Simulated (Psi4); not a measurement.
# SiNH4 (SMILES [NH][SiH3]): UBHLYP/def2-TZVP, part 2 of 2

Psi4 1.11. The steps go on from the part before.

**3. The quartet**

The input, h4nsi.xyz:

```xyz
6
H4NSi
N      0.592100    -0.835200     0.909500
Si    -0.203700     0.347600    -0.110000
H      0.922800    -1.640700     0.372700
H     -1.310600    -0.282300    -0.885500
H      0.789500     0.911800    -1.068900
H     -0.748100     1.434800     0.736200
```

The input, calc.py:

```python
import psi4

psi4.set_memory(2200000000)
psi4.set_num_threads(1)
psi4.core.set_output_file('psi4.out', False)

with open('h4nsi.xyz') as f:
    atoms = ''.join(f.readlines()[2:])
molecule = psi4.geometry('0 4\n' + atoms + 'symmetry c1')

psi4.set_options({
    'basis': 'def2-TZVP',
    'reference': 'uks',
    'puream': True,
    'e_convergence': 1e-09,
    'd_convergence': 1e-08,
    'scf_type': 'pk',
    'dft_radial_points': 99,
    'dft_spherical_points': 590,
    'maxiter': 100,
})

energy_value, wavefunction = psi4.gradient('BHHLYP', return_wfn=True)
psi4.oeprop(wavefunction, 'MULLIKEN_CHARGES', 'DIPOLE', 'QUADRUPOLE')
print('gradient / Eh bohr^-1')
print(energy_value.np.round(6))
print(f'energy = {wavefunction.energy():.10f} Eh')
for k, v in sorted(psi4.core.scalar_variables().items()):
    print(f'{k:45s} {v:18.10f}')
```

The run is started by

```
$ python calc.py
```

psi4.out:

```text
gradient() will perform analytic gradient computation.

   => Loading Basis Set <=

    Name: DEF2-TZVP
    Role: ORBITAL
    Keyword: BASIS

         ---------------------------------------------------------
                                   SCF
                              UKS Reference
                        1 Threads,   2098 MiB Core
         ---------------------------------------------------------

  ==> Geometry <==

    Molecular point group: c1
    Full point group: C1

    Geometry (in Angstrom), charge = 0, multiplicity = 4:

       Center              X                  Y                   Z               Mass
    ------------   -----------------  -----------------  -----------------  -----------------
         N            0.543346551191    -0.801650132055     0.718107500861    14.003074004430
         SI          -0.252453448809     0.381149867945    -0.301392499139    27.976926534650
         H            0.874046551191    -1.607150132055     0.181307500861     1.007825032230
         H           -1.359353448809    -0.248750132055    -1.076892499139     1.007825032230
         H            0.740746551191     0.945349867945    -1.260292499139     1.007825032230
         H           -0.796853448809     1.468349867945     0.544807500861     1.007825032230

  Running in c1 symmetry.

  Rotational constants: A =      2.49779  B =      0.44813  C =      0.43841 [cm^-1]
  Rotational constants: A =  74881.95126  B =  13434.67642  C =  13143.31197 [MHz]
  Nuclear repulsion =   56.674425113493072

  Charge       = 0
  Multiplicity = 4
  Electrons    = 25
  Nalpha       = 14
  Nbeta        = 11

  ==> Algorithm <==

  SCF Algorithm Type is PK.
  DIIS enabled.
  MOM disabled.
  Fractional occupation disabled.
  Guess Type is SAD.
  Energy threshold   = 1.00e-09
  Density threshold  = 1.00e-08
  Integral threshold = 1.00e-12

  ==> Primary Basis <==

  Basis Set: DEF2-TZVP
    Blend: DEF2-TZVP
    Number of shells: 40
    Number of basis functions: 92
    Number of Cartesian functions: 102
    Spherical Harmonics?: true
    Max angular momentum: 3

  ==> DFT Potential <==

   => LibXC <=

    Version 7.1.2

   => Composite Functional: BHANDHLYP <=

    BHandHLYP Hyb-GGA Exchange-Correlation Functional

    Defined through Gaussian implementation.

    Deriv               =              1
    GGA                 =           TRUE
    Meta                =          FALSE

    Exchange Hybrid     =           TRUE
    MP2 Hybrid          =          FALSE

   => Exchange Functionals <=

    0.5000         Becke 88

   => Exact (HF) Exchange <=

    0.5000               HF

   => Correlation Functionals <=

    1.0000   Lee, Yang & Parr

   => LibXC Density Thresholds  <==

    XC_HYB_GGA_XC_BHANDHLYP:  1.00E-15

   => Molecular Quadrature <=

    Radial Scheme          =       TREUTLER
    Pruning Scheme         =           NONE
    Nuclear Scheme         =       TREUTLER

    Blocking Scheme        =         OCTREE
    BS radius alpha        =              1
    Pruning alpha          =              1
    Radial Points          =             99
    Spherical Points       =            590
    Total Points           =         336197
    Total Blocks           =           2424
    Max Points             =            256
    Max Functions          =             91
    Weights Tolerance      =       1.00E-15

  ==> Integral Setup <==

  Using in-core PK algorithm.
   Calculation information:
      Number of atoms:                   6
      Number of AO shells:              40
      Number of primitives:             71
      Number of atomic orbitals:       102
      Number of basis functions:        92

      Integral cutoff                 1.00e-12
      Number of threads:                 1

  Performing in-core PK
  Using 18305562 doubles for integral storage.
  We computed 327622 shell quartets total.
  Whereas there are 336610 unique shell quartets.

  ==> DiskJK: Disk-Based J/K Matrices <==

    J tasked:                  Yes
    K tasked:                  Yes
    wK tasked:                  No
    Memory [MiB]:              798
    Schwarz Cutoff:          1E-12

  Cached 100.0% of DFT collocation blocks in 0.757 [GiB].

  Minimum eigenvalue in the overlap matrix is 2.3936868669E-03.
  Reciprocal condition number of the overlap matrix is 4.3375184439E-04.
    Using symmetric orthogonalization.

  ==> Pre-Iterations <==

  SCF Guess: Superposition of Atomic Densities via on-the-fly atomic UHF (no occupation information).

   -------------------------
    Irrep   Nso     Nmo
   -------------------------
     A         92      92
   -------------------------
    Total      92      92
   -------------------------

  ==> Iterations <==

                        Total Energy        Delta E     RMS |[F,P]|

   @UKS iter SAD:  -345.90213173397592   -3.45902e+02   0.00000e+00
   @UKS iter   1:  -346.17630364507141   -2.74172e-01   5.64341e-03 ADIIS/DIIS
   @UKS iter   2:  -346.09427394645797    8.20297e-02   7.16128e-03 ADIIS/DIIS
   @UKS iter   3:  -346.33036795194766   -2.36094e-01   8.31499e-04 ADIIS/DIIS
   @UKS iter   4:  -346.33761331709371   -7.24537e-03   8.01982e-04 ADIIS/DIIS
   @UKS iter   5:  -346.34336976507933   -5.75645e-03   2.77836e-04 ADIIS/DIIS
   @UKS iter   6:  -346.34602940836788   -2.65964e-03   1.13992e-04 ADIIS/DIIS
   @UKS iter   7:  -346.34696844188289   -9.39034e-04   5.53762e-05 DIIS
   @UKS iter   8:  -346.34709701596933   -1.28574e-04   1.31320e-05 DIIS
   @UKS iter   9:  -346.34710521185679   -8.19589e-06   6.18658e-06 DIIS
   @UKS iter  10:  -346.34710622169968   -1.00984e-06   2.69882e-06 DIIS
   @UKS iter  11:  -346.34710664890281   -4.27203e-07   1.40477e-06 DIIS
   @UKS iter  12:  -346.34710672591058   -7.70078e-08   4.24281e-07 DIIS
   @UKS iter  13:  -346.34710673076376   -4.85318e-09   1.50104e-07 DIIS
   @UKS iter  14:  -346.34710673133350   -5.69742e-10   9.53221e-08 DIIS
   @UKS iter  15:  -346.34710673145861   -1.25112e-10   5.92565e-08 DIIS
   @UKS iter  16:  -346.34710673151079   -5.21823e-11   1.38087e-08 DIIS
   @UKS iter  17:  -346.34710673151704   -6.25278e-12   5.18292e-09 DIIS
  Energy and wave function converged.

  ==> Post-Iterations <==

   Electrons on quadrature grid:
      Nalpha   =   14.0000003242 ; deviation = 3.242e-07
      Nbeta    =   11.0000000218 ; deviation = 2.180e-08
      Ntotal   =   25.0000003460 ; deviation = 3.460e-07

   @Spin Contamination Metric:   1.297364049E-02
   @S^2 Expected:                3.750000000E+00
   @S^2 Observed:                3.762973640E+00
   @S   Expected:                1.500000000E+00
   @S   Observed:                1.500000000E+00

    Orbital Energies [Eh]
    ---------------------

    Alpha Occupied:

       1A    -67.169772     2A    -14.976091     3A     -5.635909
       4A     -3.903353     5A     -3.898222     6A     -3.897992
       7A     -1.110038     8A     -0.683861     9A     -0.613070
      10A     -0.548885    11A     -0.540494    12A     -0.425906
      13A     -0.420214    14A     -0.098046

    Alpha Virtual:

      15A      0.052830    16A      0.074191    17A      0.075990
      18A      0.093171    19A      0.184836    20A      0.186422
      21A      0.227853    22A      0.237224    23A      0.247209
      24A      0.263659    25A      0.307278    26A      0.308221
      27A      0.349818    28A      0.403857    29A      0.414630
      30A      0.451465    31A      0.464689    32A      0.529384
      33A      0.561783    34A      0.615308    35A      0.652414
      36A      0.893567    37A      0.896981    38A      0.944323
      39A      0.965448    40A      1.013362    41A      1.029657
      42A      1.059008    43A      1.087793    44A      1.112703
      45A      1.129817    46A      1.164412    47A      1.175415
      48A      1.270272    49A      1.297098    50A      1.396058
      51A      1.422304    52A      1.514202    53A      1.558599
      54A      1.575627    55A      1.626697    56A      1.879204
      57A      1.916651    58A      1.922100    59A      1.957753
      60A      1.979506    61A      2.018565    62A      2.062413
      63A      2.088363    64A      2.116801    65A      2.175304
      66A      2.217748    67A      2.319526    68A      2.446291
      69A      2.473086    70A      2.554760    71A      2.627957
      72A      2.816228    73A      2.874267    74A      2.916693
      75A      3.138342    76A      3.891883    77A      3.908152
      78A      4.007616    79A      4.092975    80A      4.227779
      81A      4.328287    82A      4.536693    83A      4.627962
      84A      4.745346    85A      4.844811    86A      4.962696
      87A      5.472412    88A      6.320738    89A      6.339672
      90A      6.665175    91A     11.194813    92A     31.830620

    Beta Occupied:

       1A    -67.168955     2A    -14.925554     3A     -5.634995
       4A     -3.898469     5A     -3.898395     6A     -3.897303
       7A     -0.957329     8A     -0.649431     9A     -0.530587
      10A     -0.419359    11A     -0.415569

    Beta Virtual:

      12A     -0.198729    13A     -0.152172    14A      0.031382
      15A      0.080479    16A      0.091370    17A      0.099201
      18A      0.108042    19A      0.185880    20A      0.190827
      21A      0.249769    22A      0.267059    23A      0.284179
      24A      0.286453    25A      0.318217    26A      0.329948
      27A      0.366117    28A      0.437192    29A      0.446392
      30A      0.464221    31A      0.497825    32A      0.543363
      33A      0.579510    34A      0.643725    35A      0.659923
      36A      0.921164    37A      0.928371    38A      0.950956
      39A      1.004612    40A      1.026250    41A      1.049390
      42A      1.067179    43A      1.091507    44A      1.137327
      45A      1.150567    46A      1.177944    47A      1.191349
      48A      1.290839    49A      1.329747    50A      1.400706
      51A      1.434084    52A      1.560254    53A      1.584746
      54A      1.625267    55A      1.642549    56A      1.905641
      57A      1.928977    58A      1.931110    59A      1.988102
      60A      2.010182    61A      2.054775    62A      2.079230
      63A      2.103506    64A      2.132788    65A      2.246516
      66A      2.258534    67A      2.341178    68A      2.472701
      69A      2.486434    70A      2.589017    71A      2.651681
      72A      2.843207    73A      2.888499    74A      2.923627
      75A      3.168908    76A      3.978099    77A      3.998803
      78A      4.079802    79A      4.155448    80A      4.288476
      81A      4.372912    82A      4.652457    83A      4.759432
      84A      4.852428    85A      4.912646    86A      5.042988
      87A      5.508804    88A      6.321439    89A      6.341321
      90A      6.673492    91A     11.197536    92A     31.872648

    Final Occupation by Irrep:
              A
    DOCC [    11 ]
    SOCC [     3 ]
    NA   [    14 ]
    NB   [    11 ]

  @UKS Final Energy:  -346.34710673151704

   => Energetics <=

    Nuclear Repulsion Energy =             56.6744251134930721
    One-Electron Energy =                -588.9561582942483255
    Two-Electron Energy =                 200.9610853071066288
    DFT Exchange-Correlation Energy =     -15.0264588578683469
    Empirical Dispersion Energy =           0.0000000000000000
    VV10 Nonlocal Energy =                  0.0000000000000000
    Total Energy =                       -346.3471067315170444

  UHF NO Occupations:
  HONO-2 :   12  A 1.0000000
  HONO-1 :   13  A 1.0000000
  HONO-0 :   14  A 1.0000000
  LUNO+0 :   15  A 0.0024049
  LUNO+1 :   16  A 0.0022080
  LUNO+2 :   17  A 0.0013257
  LUNO+3 :   18  A 0.0004145

Computation Completed

Properties will be evaluated at   0.000000,   0.000000,   0.000000 [a0]

Properties computed using the SCF density matrix

 Multipole Moments:

 ------------------------------------------------------------------------------------
     Multipole            Electronic (a.u.)      Nuclear  (a.u.)        Total (a.u.)
 ------------------------------------------------------------------------------------

 L = 1.  Multiply by 2.5417464519 to convert [e a0] to [Debye]
 Dipole X            :          0.7018010           -0.5146409            0.1871601
 Dipole Y            :         -0.7364468            0.5335579           -0.2028889
 Dipole Z            :          2.0011295           -1.5189854            0.4821440
 Magnitude           :                                                    0.5555679

 ------------------------------------------------------------------------------------

	total time  =         28 seconds =       0.47 minutes

         ------------------------------------------------------------
                                   SCF GRAD
         ------------------------------------------------------------

  ==> Geometry <==

    Molecular point group: c1
    Full point group: C1

    Geometry (in Angstrom), charge = 0, multiplicity = 4:

       Center              X                  Y                   Z               Mass
    ------------   -----------------  -----------------  -----------------  -----------------
         N            0.543346551191    -0.801650132055     0.718107500861    14.003074004430
         SI          -0.252453448809     0.381149867945    -0.301392499139    27.976926534650
         H            0.874046551191    -1.607150132055     0.181307500861     1.007825032230
         H           -1.359353448809    -0.248750132055    -1.076892499139     1.007825032230
         H            0.740746551191     0.945349867945    -1.260292499139     1.007825032230
         H           -0.796853448809     1.468349867945     0.544807500861     1.007825032230

  Nuclear repulsion =   56.674425113493072

  ==> Basis Set <==

  Basis Set: DEF2-TZVP
    Blend: DEF2-TZVP
    Number of shells: 40
    Number of basis functions: 92
    Number of Cartesian functions: 102
    Spherical Harmonics?: true
    Max angular momentum: 3

  ==> DirectJKGrad: Integral-Direct SCF Gradients <==

    Gradient:                    1
    J tasked:                  Yes
    K tasked:                  Yes
    wK tasked:                  No
    Integrals threads:           1
    Schwarz Cutoff:          1E-12

  ==> DFT Potential <==

   => LibXC <=

    Version 7.1.2

   => Composite Functional: BHANDHLYP <=

    BHandHLYP Hyb-GGA Exchange-Correlation Functional

    Defined through Gaussian implementation.

    Deriv               =              1
    GGA                 =           TRUE
    Meta                =          FALSE

    Exchange Hybrid     =           TRUE
    MP2 Hybrid          =          FALSE

   => Exchange Functionals <=

    0.5000         Becke 88

   => Exact (HF) Exchange <=

    0.5000               HF

   => Correlation Functionals <=

    1.0000   Lee, Yang & Parr

   => LibXC Density Thresholds  <==

    XC_HYB_GGA_XC_BHANDHLYP:  1.00E-15

   => Molecular Quadrature <=

    Radial Scheme          =       TREUTLER
    Pruning Scheme         =           NONE
    Nuclear Scheme         =       TREUTLER

    Blocking Scheme        =         OCTREE
    BS radius alpha        =              1
    Pruning alpha          =              1
    Radial Points          =             99
    Spherical Points       =            590
    Total Points           =         336197
    Total Blocks           =           2424
    Max Points             =            256
    Max Functions          =             91
    Weights Tolerance      =       1.00E-15

  -Total Gradient:
     Atom            X                  Y                   Z
    ------   -----------------  -----------------  -----------------
       1       -0.003826866350     0.004338374489    -0.011526904662
       2        0.042135451887    -0.071347452031     0.029991977844
       3       -0.023513702236     0.043401761155    -0.001400802229
       4       -0.007053680194     0.007392852645    -0.008583909776
       5       -0.003536283919     0.008988518708    -0.008660264348
       6       -0.004205091162     0.007226182665     0.000179595428

	total time  =          7 seconds =       0.12 minutes

Properties will be evaluated at   0.000000,   0.000000,   0.000000 [a0]
OEProp: No title given, name of density matrix used for the following properties is 'SCF alpha density'

 Multipole Moments:

 ------------------------------------------------------------------------------------
     Multipole            Electronic (a.u.)      Nuclear  (a.u.)        Total (a.u.)
 ------------------------------------------------------------------------------------

 L = 1.  Multiply by 2.5417464519 to convert [e a0] to [Debye]
 Dipole X            :          0.7018010           -0.5146409            0.1871601
 Dipole Y            :         -0.7364468            0.5335579           -0.2028889
 Dipole Z            :          2.0011295           -1.5189854            0.4821440
 Magnitude           :                                                    0.5555679

 L = 2.  Multiply by 1.3450342976 to convert [e a0^2] to [Debye ang]
 Quadrupole XX       :        -42.0557116           24.1201031          -17.9356085
 Quadrupole XY       :         22.1817317          -21.1853882            0.9963436
 Quadrupole XZ       :        -14.1466720           14.4669349            0.3202629
 Quadrupole YY       :        -63.1752981           43.6630509          -19.5122472
 Quadrupole YZ       :         21.0277123          -21.6153601           -0.5876478
 Quadrupole ZZ       :        -46.1638829           28.4228016          -17.7410813
 Traceless XX        :          8.4092526           -7.9485488            0.4607039
 Traceless YY        :        -12.7103339           11.5943990           -1.1159349
 Traceless ZZ        :          4.3010813           -3.6458502            0.6552310

 ------------------------------------------------------------------------------------
  Mulliken Charges: (a.u.)
   Center  Symbol    Alpha    Beta     Spin     Total
       1     N     3.99532  2.56878  1.42655  0.43590
       2    SI     7.65240  6.73145  0.92095 -0.38385
       3     H     0.79605  0.32792  0.46813 -0.12398
       4     H     0.52922  0.43028  0.09894  0.04049
       5     H     0.53169  0.43446  0.09723  0.03386
       6     H     0.49531  0.50711 -0.01180 -0.00242

   Total alpha = 14.00000, Total beta = 11.00000, Total charge = -0.00000
```

On the terminal:

```text
gradient / Eh bohr^-1
[[-0.003827  0.004338 -0.011527]
 [ 0.042135 -0.071347  0.029992]
 [-0.023514  0.043402 -0.001401]
 [-0.007054  0.007393 -0.008584]
 [-0.003536  0.008989 -0.00866 ]
 [-0.004205  0.007226  0.00018 ]]
energy = -346.3471067315 Eh
CURRENT ENERGY                                   -346.3471067315
CURRENT REFERENCE ENERGY                         -346.3471067315
DD SOLVATION ENERGY                                 0.0000000000
DFT FUNCTIONAL TOTAL ENERGY                      -346.3471067315
DFT TOTAL ENERGY                                 -346.3471067315
DFT VV10 ENERGY                                     0.0000000000
DFT XC ENERGY                                     -15.0264588579
GRID ELECTRONS ALPHA                               14.0000003242
GRID ELECTRONS BETA                                11.0000000218
GRID ELECTRONS TOTAL                               25.0000003460
NUCLEAR REPULSION ENERGY                           56.6744251135
ONE-ELECTRON ENERGY                              -588.9561582942
PCM POLARIZATION ENERGY                             0.0000000000
PE ENERGY                                           0.0000000000
SCF ITERATION ENERGY                             -346.3471067315
SCF ITERATIONS                                     17.0000000000
SCF TOTAL ENERGY                                 -346.3471067315
TWO-ELECTRON ENERGY                               200.9610853071
XC GRID RADIAL POINTS                              99.0000000000
XC GRID SPHERICAL POINTS                          590.0000000000
XC GRID TOTAL POINTS                           336197.0000000000
```

Run time: 36 s. Hardware: 1 thread of AMD EPYC 7R43 (Zen 3), shared host; peak memory 1.1 GiB.

**4. Summary of results**

The summary covers parts 1 to 2.

Level: UBHLYP/def2-TZVP.

| quantity | value |
| --- | --- |
| doublet: total energy | -346.59006 Eh |
| doublet: dipole moment | 1.44 D |
| doublet: HOMO energy (highest over α and β) | -9.42 eV |
| doublet: LUMO energy (lowest over α and β) | -1.97 eV |
| doublet: ⟨S²⟩ | 0.755 |
| doublet: largest force on an atom | 0.420 eV/Å |
| quartet: total energy | -346.34711 Eh |
| quartet: dipole moment | 1.41 D |
| quartet: HOMO energy (highest over α and β) | -2.67 eV |
| quartet: ⟨S²⟩ | 3.763 |
| quartet: largest force on an atom | 4.531 eV/Å |
| vertical energy of the quartet above the doublet | 6.611 eV |

What this shows: At this shape the quartet lies 6.61 eV (152 kcal/mol) above the doublet. The largest force (doublet) is 0.42 eV/Å: the shape isn't a stationary point for this species at this level. Mulliken charges (quartet) run from -0.38 on Si2 to +0.44 on N1; they depend strongly on the basis.
